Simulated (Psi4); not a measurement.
**H2S2 (SMILES SS) at BLYP/def2-TZVPP**

What is the energy change on altering one bond length of H2S2 at BLYP/def2-TZVPP? 

Program for the calculation: Psi4 1.11.

1 further run of the same task is left out (it didn't finish).

### 1 The molecule

The species is H2S2 (4 atoms), meant as a singlet with charge 0. As SMILES, `SS`. Geometry: relaxed at PBE0-D4/def2-TZVP.

Bond lengths: S1–S2 2.046 Å, S1–H3 1.347 Å, S2–H4 1.347 Å. Angles: S1–S2–H4 98.6°, S2–S1–H3 98.6°.

### 2 A single-point energy at BLYP/def2-TZVPP

File calc.dat:

```
memory 2200 mb

molecule mol {
  0 1
  S      0.784480    -0.789210     0.166690
  S      0.060220     1.121560     0.067360
  H     -0.225420    -1.352590     0.856880
  H     -0.619290     1.020250    -1.090950
  symmetry c1
  no_reorient
  no_com
}

set basis def2-TZVPP
set puream true
set e_convergence 1e-09
set d_convergence 1e-08
set scf_type pk
set dft_radial_points 99
set dft_spherical_points 590

energy("blyp")
print_variables()
```

Command:

```console
$ psi4 -n 1 calc.dat calc.out
```

calc.out:

```text
[...]
  Running in c1 symmetry.
[...]
  Nuclear repulsion =   85.443143382187571
[...]
  Multiplicity = 1
[...]
  Nalpha       = 17
  Nbeta        = 17
[...]
    Number of basis functions: 112
[...]
   @RKS iter   1:  -797.50668824500679   -4.54511e-02   5.37526e-03 DIIS/ADIIS
[...]
   @RKS iter  10:  -797.60640035525296   -4.52474e-11   4.78229e-09 DIIS
[...]
    Orbital Energies [Eh]
    ---------------------
    Doubly Occupied:
       1A    -88.130498     2A    -88.130497     3A     -7.691773
       4A     -7.691736     5A     -5.722410     6A     -5.722192
       7A     -5.717730     8A     -5.717688     9A     -5.710338
      10A     -5.710338    11A     -0.733265    12A     -0.603477
      13A     -0.410225    14A     -0.361998    15A     -0.317784
      16A     -0.225412    17A     -0.224501
[...]
  @RKS Final Energy:  -797.60640035525296
   => Energetics <=
    Nuclear Repulsion Energy =             85.4431433821875714
    One-Electron Energy =               -1271.3512479616397286
    Two-Electron Energy =                 440.4139709411288663
    DFT Exchange-Correlation Energy =     -52.1122667169296889
    Empirical Dispersion Energy =           0.0000000000000000
    VV10 Nonlocal Energy =                  0.0000000000000000
    Total Energy =                       -797.6064003552529584
[...]
 Multipole Moments:
 ------------------------------------------------------------------------------------
     Multipole            Electronic (a.u.)      Nuclear  (a.u.)        Total (a.u.)
 ------------------------------------------------------------------------------------
 L = 1.  Multiply by 2.5417464519 to convert [e a0] to [Debye]
 Dipole X            :        -24.3465515           23.9437560           -0.4027955
 Dipole Y            :         -9.5792534            9.4207761           -0.1584773
 Dipole Z            :         -6.7459268            6.6343182           -0.1116086
 Magnitude           :                                                    0.4470076
[...]
```

It took 7.2 s on 1 thread of Intel Xeon 6975P-C (Granite Rapids), shared host; peak memory 0.8 GiB.

### 3 The distorted shape: energy and forces at BLYP/def2-TZVPP

File h2s2.json:

```json
{
  "schema_name": "qcschema_input",
  "schema_version": 1,
  "molecule": {
    "schema_name": "qcschema_molecule",
    "schema_version": 2,
    "symbols": ["S", "S", "H", "H"],
    "geometry": [2.50971125, -1.33823412, 2.06608859, 1.14105821, 2.27259787, 1.8783821, 0.60127684, -2.40286803, 3.37035867, -1.17028849, 1.92799308, -2.06159672],
    "molecular_charge": 0,
    "molecular_multiplicity": 1,
    "fix_symmetry": "c1"
  },
  "driver": "gradient",
  "model": {
    "method": "blyp",
    "basis": "def2-TZVPP"
  },
  "keywords": {
    "puream": true,
    "e_convergence": 1e-09,
    "d_convergence": 1e-08,
    "scf_type": "pk",
    "dft_radial_points": 99,
    "dft_spherical_points": 590
  }
}
```

Command:

```console
$ psi4 --qcschema h2s2.json -n 1 --memory 2200MB
```

stdout:

```text
[...]
  Running in c1 symmetry.
[...]
  Nuclear repulsion =   81.868102920089342
[...]
  Multiplicity = 1
[...]
  Nalpha       = 17
  Nbeta        = 17
[...]
    Number of basis functions: 112
[...]
   @RKS iter   1:  -797.33887640345495   -8.66799e-02   5.86015e-03 DIIS/ADIIS
[...]
   @RKS iter  15:  -797.50706600552053   -3.47882e-11   5.94843e-09 DIIS
[...]
    Orbital Energies [Eh]
    ---------------------
    Doubly Occupied:
       1A    -88.159709     2A    -88.152465     3A     -7.719531
       4A     -7.708662     5A     -5.749006     6A     -5.744858
       7A     -5.740323     8A     -5.739050     9A     -5.737530
      10A     -5.726366    11A     -0.736307    12A     -0.587539
      13A     -0.400364    14A     -0.336064    15A     -0.309487
      16A     -0.227869    17A     -0.225069
[...]
  @RKS Final Energy:  -797.50706600552053
   => Energetics <=
    Nuclear Repulsion Energy =             81.8681029200893420
    One-Electron Energy =               -1263.7501611975962987
    Two-Electron Energy =                 436.3314631375953923
    DFT Exchange-Correlation Energy =     -51.9564708656088925
    Empirical Dispersion Energy =           0.0000000000000000
    VV10 Nonlocal Energy =                  0.0000000000000000
    Total Energy =                       -797.5070660055205281
[...]
 Multipole Moments:
 ------------------------------------------------------------------------------------
     Multipole            Electronic (a.u.)      Nuclear  (a.u.)        Total (a.u.)
 ------------------------------------------------------------------------------------
 L = 1.  Multiply by 2.5417464519 to convert [e a0] to [Debye]
 Dipole X            :          2.0111417           -2.0276087           -0.0164670
 Dipole Y            :          0.1499885           -0.6771405           -0.5271520
 Dipole Z            :          1.6167603           -1.2664605            0.3502998
 Magnitude           :                                                    0.6331432
[...]
  -Total Gradient:
     Atom            X                  Y                   Z
    ------   -----------------  -----------------  -----------------
       1       -0.002986023415    -0.012042042273    -0.001217021138
       2        0.016674308779     0.014160990540     0.037795088045
       3        0.004328908963     0.004706001217    -0.003382370409
       4       -0.018017582903    -0.006824542882    -0.033195988153
[...]
```

The result, in JSON:

```text
{
 "driver": "gradient",
 "model": {
  "method": "blyp",
  "basis": "def2-TZVPP"
 },
 "success": true,
 "return_result": [-0.0029860234150815845, -0.012042042272989523, -0.0012170211381270363, 0.016674308779424343, 0.014160990539584861, 0.03779508804526602, 0.004328908963165318, 0.004706001217388331, -0.003382370409411861, -0.01801758290308503, -0.006824542882352687, -0.03319598815306657],
 "properties": {
  "calcinfo_nbasis": 112,
  "calcinfo_nmo": 112,
  "calcinfo_nalpha": 17,
  "calcinfo_nbeta": 17,
  "calcinfo_natom": 4,
  "nuclear_repulsion_energy": 81.86810292008934,
  "return_energy": -797.5070660055205,
  "return_gradient": [-0.0029860234150815845, -0.012042042272989523, -0.0012170211381270363, 0.016674308779424343, 0.014160990539584861, 0.03779508804526602, 0.004328908963165318, 0.004706001217388331, -0.003382370409411861, -0.01801758290308503, -0.006824542882352687, -0.03319598815306657],
  "scf_one_electron_energy": -1263.7501611975963,
  "scf_two_electron_energy": 436.3314631375954,
  "scf_xc_energy": -51.95647086560889,
  "scf_dipole_moment": [-0.01646701998605593, -0.5271519749818403, 0.35029977470573215],
  "scf_total_energy": -797.5070660055205,
  "scf_total_gradient": [-0.0029860234150815845, -0.012042042272989523, -0.0012170211381270363, 0.016674308779424343, 0.014160990539584861, 0.03779508804526602, 0.004328908963165318, 0.004706001217388331, -0.003382370409411861, -0.01801758290308503, -0.006824542882352687, -0.03319598815306657],
  "scf_iterations": 15
 }
}
```

It took 13 s on 1 thread of Intel Xeon 6975P-C (Granite Rapids), shared host; peak memory 0.79 GiB.

### 4 Outcome

Level: BLYP/def2-TZVPP.

```
                                                         quantity          value
                                        first shape: total energy  -797.60640 Eh
                                       first shape: dipole moment         1.14 D
                                         first shape: HOMO energy       -6.11 eV
                                         first shape: LUMO energy       -1.77 eV
                                       first shape: HOMO–LUMO gap        4.33 eV
                                    distorted shape: total energy  -797.50707 Eh
                                   distorted shape: dipole moment         1.61 D
                                     distorted shape: HOMO energy       -6.12 eV
                                     distorted shape: LUMO energy       -4.50 eV
                                   distorted shape: HOMO–LUMO gap        1.62 eV
                        distorted shape: largest force on an atom     2.246 eV/Å
energy change with the S2–H4 bond stretched from 1.347 to 2.424 Å       2.703 eV
```

What this shows: One bond (distorted shape) is far stretched, which a spin-restricted single reference describes badly; a broken-symmetry solution may lie lower. With the S2–H4 bond stretched from 1.347 to 2.424 Å the energy rises by 2.70 eV (261 kJ/mol). The first shape isn't relaxed at this level, so the change isn't measured from a minimum. A restricted reference can't describe the breaking bond well at this length.
